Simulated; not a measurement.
A nudged elastic band was laid between two geometries of CH$_{4}$AlS (7 atoms, charge -1, multiplicity 1).

Theory: RKS CAM-B3LYP-D4/def2-SVP.

- movable images: 5
- climbing image: yes
- spring: 5.0 eV/Å²
- optimiser: quadratic models (default)
- start path: through a guess of the saddle point
- force threshold: 0.05 eV/Å
- iteration limit: 60
- end points: relaxed

Image 0:

```xyz
7
Properties=species:S:1:pos:R:3
C -0.792 0.543 -0.906
Al -0.182 0.043 0.730
S 1.752 -1.118 1.106
H -1.730 1.101 -1.044
H -0.294 0.337 -1.865
H -0.838 0.301 2.179
H 2.085 -1.207 -0.199
```

Image 6:

```xyz
7
Properties=species:S:1:pos:R:3
C -0.794 0.542 -0.907
Al -0.180 0.042 0.727
S 1.747 -1.127 1.106
H -0.305 0.332 -1.870
H -1.728 1.110 -1.039
H -0.833 0.307 2.178
H 2.093 -1.207 -0.196
```

Which bonds break or form, and what moves?

No bond is made or broken.  The two ends are copies of one structure, up to a mirror image or an exchange of like atoms.

Give the energies along the band, and the barrier.

It converged. The highest image is number 3 of 0 to 6, 17.5 kcal/mol above the ends, which have the same energy within 2 meV. A vibrational analysis at the climbing image gives one clearly imaginary mode, 643i cm⁻¹: a first-order saddle point. Limits of this set-up: an anion without diffuse functions.

```csv
image,path coordinate (Å),energy (kcal/mol)
0,0.00,0.0
1,0.66,2.1
2,1.31,10.7
3,1.97,17.5
4,2.63,10.8
5,3.28,2.2
6,3.94,0.0
```

What is the geometry of the highest image?


```xyz
7
Properties=species:S:1:pos:R:3
C -0.715 0.572 -0.978
Al -0.135 0.095 0.691
S 1.632 -1.272 1.097
H -1.611 0.108 -1.423
H -0.512 1.562 -1.416
H -0.565 0.383 2.241
H 1.905 -1.449 -0.213
```

What are the harmonic wavenumbers there?

643i, 90, 235, 289, 409, 436, 555, 615, 759, 839, 1306, 1715, 2707, 3057, 3127 cm⁻¹.

Time of the run: 81 s on 2 threads of AMD EPYC 7R13 Processor (Zen 3) (shared host), peak memory 0.17 GiB.
